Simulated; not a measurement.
**Molecular dynamics of CH$_{5}$B**

Input:

```yaml
crystal:
  periodic: [false, false, false]
  atoms:
    - { symbol: B, position_ang: [-0.353442, 0.061339, 0.467172] }
    - { symbol: H, position_ang: [0.771741, 0.296855, 1.025655] }
    - { symbol: C, position_ang: [1.73163, 0.018444, 0.102167] }
    - { symbol: H, position_ang: [1.827163, -1.026488, -0.178268] }
    - { symbol: H, position_ang: [1.758559, 0.677789, -0.760569] }
    - { symbol: H, position_ang: [2.492777, 0.297649, 0.829356] }
    - { symbol: H, position_ang: [-0.477426, -0.325686, -0.650613] }
basis:
  gaussian: { orbitals: def2-mTZVP }
hamiltonian:
  xc: b3lyp
md:
  timestep: 0.5
  n_steps: 200
  ensemble: nve
  temperature: 100.0
  initial_velocities: maxwell_boltzmann
  seed: 7633
```

Command:

```bash
$ dft run input.yaml --threads 1 --pin off --max-ram 2048MiB --backend cpu --events-out ev --progress --plain --runs-dir out
```

It starts at the highest image of a converged band. Of that band: Neighbouring images differ by up to 2.7 eV, so the band resolves the path poorly. A vibrational analysis at the climbing image gives one clearly imaginary mode, 1079i cm⁻¹: a first-order saddle point.

Output, in part (one step line in 3, the closing report, with atoms numbered from 0):

```
md step     0: t =     0.00 fs  T =   100.0 K  F+E_penalty+E_count = -1790.78335863 eV  E_kin = 0.064630 eV  conserved = -1790.71872863 eV  (22 SCF iters)
md step     3: t =     1.50 fs  T =    78.2 K  F+E_penalty+E_count = -1790.76905906 eV  E_kin = 0.050531 eV  conserved = -1790.71852815 eV  (22 SCF iters)
md step     6: t =     3.00 fs  T =    49.5 K  F+E_penalty+E_count = -1790.75034753 eV  E_kin = 0.032020 eV  conserved = -1790.71832758 eV  (22 SCF iters)
md step     9: t =     4.50 fs  T =    50.2 K  F+E_penalty+E_count = -1790.75091741 eV  E_kin = 0.032412 eV  conserved = -1790.71850521 eV  (22 SCF iters)
md step    12: t =     6.00 fs  T =    51.7 K  F+E_penalty+E_count = -1790.75200789 eV  E_kin = 0.033431 eV  conserved = -1790.71857661 eV  (22 SCF iters)
md step    15: t =     7.50 fs  T =    39.9 K  F+E_penalty+E_count = -1790.74420644 eV  E_kin = 0.025777 eV  conserved = -1790.71842903 eV  (22 SCF iters)
md step    18: t =     9.00 fs  T =    39.5 K  F+E_penalty+E_count = -1790.74391062 eV  E_kin = 0.025503 eV  conserved = -1790.71840773 eV  (21 SCF iters)
md step    21: t =    10.50 fs  T =    54.2 K  F+E_penalty+E_count = -1790.75356465 eV  E_kin = 0.035018 eV  conserved = -1790.71854654 eV  (22 SCF iters)
md step    24: t =    12.00 fs  T =    60.6 K  F+E_penalty+E_count = -1790.75768872 eV  E_kin = 0.039166 eV  conserved = -1790.71852298 eV  (22 SCF iters)
md step    27: t =    13.50 fs  T =    61.4 K  F+E_penalty+E_count = -1790.75816483 eV  E_kin = 0.039713 eV  conserved = -1790.71845205 eV  (22 SCF iters)
md step    30: t =    15.00 fs  T =    66.9 K  F+E_penalty+E_count = -1790.76179111 eV  E_kin = 0.043234 eV  conserved = -1790.71855749 eV  (22 SCF iters)
md step    33: t =    16.50 fs  T =    61.6 K  F+E_penalty+E_count = -1790.75829203 eV  E_kin = 0.039787 eV  conserved = -1790.71850511 eV  (22 SCF iters)
md step    36: t =    18.00 fs  T =    55.7 K  F+E_penalty+E_count = -1790.75433664 eV  E_kin = 0.035999 eV  conserved = -1790.71833784 eV  (20 SCF iters)
md step    39: t =    19.50 fs  T =    79.8 K  F+E_penalty+E_count = -1790.76993481 eV  E_kin = 0.051555 eV  conserved = -1790.71837956 eV  (23 SCF iters)
md step    42: t =    21.00 fs  T =   126.7 K  F+E_penalty+E_count = -1790.80045452 eV  E_kin = 0.081873 eV  conserved = -1790.71858126 eV  (23 SCF iters)
md step    45: t =    22.50 fs  T =   160.7 K  F+E_penalty+E_count = -1790.82249708 eV  E_kin = 0.103872 eV  conserved = -1790.71862473 eV  (23 SCF iters)
md step    48: t =    24.00 fs  T =   175.9 K  F+E_penalty+E_count = -1790.83219087 eV  E_kin = 0.113675 eV  conserved = -1790.71851582 eV  (22 SCF iters)
md step    51: t =    25.50 fs  T =   195.1 K  F+E_penalty+E_count = -1790.84459493 eV  E_kin = 0.126114 eV  conserved = -1790.71848115 eV  (23 SCF iters)
md step    54: t =    27.00 fs  T =   230.3 K  F+E_penalty+E_count = -1790.86730846 eV  E_kin = 0.148836 eV  conserved = -1790.71847288 eV  (23 SCF iters)
md step    57: t =    28.50 fs  T =   282.8 K  F+E_penalty+E_count = -1790.90130062 eV  E_kin = 0.182781 eV  conserved = -1790.71851927 eV  (22 SCF iters)
md step    60: t =    30.00 fs  T =   343.0 K  F+E_penalty+E_count = -1790.94031458 eV  E_kin = 0.221713 eV  conserved = -1790.71860193 eV  (23 SCF iters)
md step    63: t =    31.50 fs  T =   391.9 K  F+E_penalty+E_count = -1790.97196606 eV  E_kin = 0.253287 eV  conserved = -1790.71867954 eV  (22 SCF iters)
md step    66: t =    33.00 fs  T =   415.1 K  F+E_penalty+E_count = -1790.98685506 eV  E_kin = 0.268296 eV  conserved = -1790.71855949 eV  (22 SCF iters)
md step    69: t =    34.50 fs  T =   437.4 K  F+E_penalty+E_count = -1791.00104170 eV  E_kin = 0.282698 eV  conserved = -1790.71834384 eV  (22 SCF iters)
md step    72: t =    36.00 fs  T =   494.8 K  F+E_penalty+E_count = -1791.03833668 eV  E_kin = 0.319789 eV  conserved = -1790.71854742 eV  (22 SCF iters)
md step    75: t =    37.50 fs  T =   550.5 K  F+E_penalty+E_count = -1791.07465987 eV  E_kin = 0.355791 eV  conserved = -1790.71886851 eV  (22 SCF iters)
md step    78: t =    39.00 fs  T =   557.1 K  F+E_penalty+E_count = -1791.07857602 eV  E_kin = 0.360051 eV  conserved = -1790.71852515 eV  (22 SCF iters)
md step    81: t =    40.50 fs  T =   579.7 K  F+E_penalty+E_count = -1791.09295172 eV  E_kin = 0.374674 eV  conserved = -1790.71827792 eV  (22 SCF iters)
md step    84: t =    42.00 fs  T =   655.9 K  F+E_penalty+E_count = -1791.14272640 eV  E_kin = 0.423880 eV  conserved = -1790.71884675 eV  (22 SCF iters)
md step    87: t =    43.50 fs  T =   690.6 K  F+E_penalty+E_count = -1791.16517250 eV  E_kin = 0.446317 eV  conserved = -1790.71885510 eV  (22 SCF iters)
md step    90: t =    45.00 fs  T =   676.5 K  F+E_penalty+E_count = -1791.15558539 eV  E_kin = 0.437218 eV  conserved = -1790.71836784 eV  (21 SCF iters)
md step    93: t =    46.50 fs  T =   698.8 K  F+E_penalty+E_count = -1791.17001755 eV  E_kin = 0.451632 eV  conserved = -1790.71838522 eV  (21 SCF iters)
md step    96: t =    48.00 fs  T =   755.5 K  F+E_penalty+E_count = -1791.20712571 eV  E_kin = 0.488291 eV  conserved = -1790.71883440 eV  (22 SCF iters)
md step    99: t =    49.50 fs  T =   768.2 K  F+E_penalty+E_count = -1791.21528572 eV  E_kin = 0.496496 eV  conserved = -1790.71878956 eV  (22 SCF iters)
md step   102: t =    51.00 fs  T =   755.5 K  F+E_penalty+E_count = -1791.20646825 eV  E_kin = 0.488255 eV  conserved = -1790.71821322 eV  (21 SCF iters)
md step   105: t =    52.50 fs  T =   808.0 K  F+E_penalty+E_count = -1791.24089790 eV  E_kin = 0.522183 eV  conserved = -1790.71871506 eV  (23 SCF iters)
md step   108: t =    54.00 fs  T =   844.1 K  F+E_penalty+E_count = -1791.26458450 eV  E_kin = 0.545547 eV  conserved = -1790.71903796 eV  (21 SCF iters)
md step   111: t =    55.50 fs  T =   803.0 K  F+E_penalty+E_count = -1791.23739085 eV  E_kin = 0.518954 eV  conserved = -1790.71843726 eV  (20 SCF iters)
md step   114: t =    57.00 fs  T =   784.1 K  F+E_penalty+E_count = -1791.22502927 eV  E_kin = 0.506778 eV  conserved = -1790.71825112 eV  (21 SCF iters)
md step   117: t =    58.50 fs  T =   825.0 K  F+E_penalty+E_count = -1791.25187848 eV  E_kin = 0.533180 eV  conserved = -1790.71869802 eV  (22 SCF iters)
md step   120: t =    60.00 fs  T =   844.0 K  F+E_penalty+E_count = -1791.26441112 eV  E_kin = 0.545473 eV  conserved = -1790.71893851 eV  (23 SCF iters)
md step   123: t =    61.50 fs  T =   808.6 K  F+E_penalty+E_count = -1791.24089230 eV  E_kin = 0.522573 eV  conserved = -1790.71831946 eV  (22 SCF iters)
md step   126: t =    63.00 fs  T =   824.2 K  F+E_penalty+E_count = -1791.25106130 eV  E_kin = 0.532656 eV  conserved = -1790.71840576 eV  (21 SCF iters)
md step   129: t =    64.50 fs  T =   874.0 K  F+E_penalty+E_count = -1791.28393479 eV  E_kin = 0.564865 eV  conserved = -1790.71906941 eV  (22 SCF iters)
md step   132: t =    66.00 fs  T =   847.5 K  F+E_penalty+E_count = -1791.26638051 eV  E_kin = 0.547743 eV  conserved = -1790.71863742 eV  (22 SCF iters)
md step   135: t =    67.50 fs  T =   809.4 K  F+E_penalty+E_count = -1791.24139728 eV  E_kin = 0.523138 eV  conserved = -1790.71825923 eV  (21 SCF iters)
md step   138: t =    69.00 fs  T =   829.9 K  F+E_penalty+E_count = -1791.25495512 eV  E_kin = 0.536354 eV  conserved = -1790.71860130 eV  (21 SCF iters)
md step   141: t =    70.50 fs  T =   848.4 K  F+E_penalty+E_count = -1791.26726160 eV  E_kin = 0.548343 eV  conserved = -1790.71891908 eV  (22 SCF iters)
md step   144: t =    72.00 fs  T =   817.0 K  F+E_penalty+E_count = -1791.24642825 eV  E_kin = 0.528042 eV  conserved = -1790.71838599 eV  (21 SCF iters)
md step   147: t =    73.50 fs  T =   826.5 K  F+E_penalty+E_count = -1791.25252527 eV  E_kin = 0.534137 eV  conserved = -1790.71838849 eV  (21 SCF iters)
md step   150: t =    75.00 fs  T =   871.6 K  F+E_penalty+E_count = -1791.28239310 eV  E_kin = 0.563330 eV  conserved = -1790.71906278 eV  (23 SCF iters)
md step   153: t =    76.50 fs  T =   843.5 K  F+E_penalty+E_count = -1791.26372948 eV  E_kin = 0.545124 eV  conserved = -1790.71860581 eV  (22 SCF iters)
md step   156: t =    78.00 fs  T =   808.7 K  F+E_penalty+E_count = -1791.24090682 eV  E_kin = 0.522668 eV  conserved = -1790.71823866 eV  (21 SCF iters)
md step   159: t =    79.50 fs  T =   835.1 K  F+E_penalty+E_count = -1791.25831281 eV  E_kin = 0.539695 eV  conserved = -1790.71861806 eV  (20 SCF iters)
md step   162: t =    81.00 fs  T =   855.4 K  F+E_penalty+E_count = -1791.27179608 eV  E_kin = 0.552850 eV  conserved = -1790.71894600 eV  (22 SCF iters)
md step   165: t =    82.50 fs  T =   816.4 K  F+E_penalty+E_count = -1791.24608662 eV  E_kin = 0.527622 eV  conserved = -1790.71846506 eV  (22 SCF iters)
md step   168: t =    84.00 fs  T =   806.2 K  F+E_penalty+E_count = -1791.23931741 eV  E_kin = 0.521070 eV  conserved = -1790.71824701 eV  (20 SCF iters)
md step   171: t =    85.50 fs  T =   855.8 K  F+E_penalty+E_count = -1791.27209327 eV  E_kin = 0.553126 eV  conserved = -1790.71896736 eV  (22 SCF iters)
md step   174: t =    87.00 fs  T =   849.1 K  F+E_penalty+E_count = -1791.26750122 eV  E_kin = 0.548746 eV  conserved = -1790.71875562 eV  (22 SCF iters)
md step   177: t =    88.50 fs  T =   811.6 K  F+E_penalty+E_count = -1791.24281661 eV  E_kin = 0.524526 eV  conserved = -1790.71829078 eV  (21 SCF iters)
md step   180: t =    90.00 fs  T =   825.8 K  F+E_penalty+E_count = -1791.25224323 eV  E_kin = 0.533718 eV  conserved = -1790.71852514 eV  (21 SCF iters)
md step   183: t =    91.50 fs  T =   851.7 K  F+E_penalty+E_count = -1791.26937270 eV  E_kin = 0.550467 eV  conserved = -1790.71890616 eV  (22 SCF iters)
md step   186: t =    93.00 fs  T =   825.8 K  F+E_penalty+E_count = -1791.25226398 eV  E_kin = 0.533713 eV  conserved = -1790.71855060 eV  (23 SCF iters)
md step   189: t =    94.50 fs  T =   813.9 K  F+E_penalty+E_count = -1791.24428740 eV  E_kin = 0.526007 eV  conserved = -1790.71828071 eV  (20 SCF iters)
md step   192: t =    96.00 fs  T =   852.8 K  F+E_penalty+E_count = -1791.27016824 eV  E_kin = 0.551197 eV  conserved = -1790.71897135 eV  (22 SCF iters)
md step   195: t =    97.50 fs  T =   835.7 K  F+E_penalty+E_count = -1791.25879301 eV  E_kin = 0.540087 eV  conserved = -1790.71870557 eV  (22 SCF iters)
md step   198: t =    99.00 fs  T =   798.7 K  F+E_penalty+E_count = -1791.23443626 eV  E_kin = 0.516223 eV  conserved = -1790.71821374 eV  (20 SCF iters)
md step   200: t =   100.00 fs  T =   811.6 K  F+E_penalty+E_count = -1791.24290880 eV  E_kin = 0.524523 eV  conserved = -1790.71838546 eV  (23 SCF iters)
Total energy: -1791.24318944 eV, -65.8269730638 hartree
Atom 0 at    -1.842863     0.023307     0.577058 Å, force    -0.018638    -0.013798    -0.328350 eV/Å
Atom 1 at     2.451489     0.312192     1.088461 Å, force     0.246703    -0.067415    -1.210752 eV/Å
Atom 2 at     2.816130     0.035645     0.054002 Å, force    -0.087556     0.294368     1.667897 eV/Å
Atom 3 at     2.764063    -1.040704    -0.007854 Å, force    -0.099801    -0.304926    -0.310944 eV/Å
Atom 4 at     2.260982     0.533766    -0.722591 Å, force    -0.437720     0.029767    -0.171810 eV/Å
Atom 5 at     3.847353     0.344406    -0.029537 Å, force     0.377754     0.048281     0.023114 eV/Å
Atom 6 at    -1.900759    -0.026650    -0.667429 Å, force     0.019259     0.013724     0.330845 eV/Å
Dipole moment:     0.001485    -0.015458    -0.318608 e Å
```

The run went to its last step. The conserved energy stayed within 0.082 meV per atom of its start (net change 0.049 meV per atom), so the integration is sound. The kinetic energy rose, since the run started high on the potential surface and went downhill. It ends in pieces (BH + CH4), so much of that is their flight and rotation, not heat. A run of 0.1 ps of so small a system gives no equilibrium averages. The orbitals stay closed-shell, which can raise the energy where a bond breaks towards radicals; this wasn't checked here.

Between its relaxed ends the band would form H2–C3 and break B1–H2, B1–C3. These pairs go: H2–C3 1.36 → 1.13 Å, B1–H2 1.28 → 4.33 Å, B1–C3 2.12 → 4.69 Å. In the last frame they stand as after the step (other bonds may differ from the relaxed reactants and products). It ends as BH + CH4. Pairs count as bonded within 1.25 times the sum of covalent radii (0.12 Å more for H–H).

Last frame:

```xyz
7
Properties=species:S:1:pos:R:3
B -1.843 0.023 0.577
H 2.451 0.312 1.089
C 2.816 0.036 0.054
H 2.764 -1.041 -0.008
H 2.261 0.534 -0.723
H 3.847 0.344 -0.029
H -1.901 -0.027 -0.667
```

Time of the run: 3.4 min on 1 thread of Arm Neoverse V1, on a shared host, peak memory 0.089 GiB.
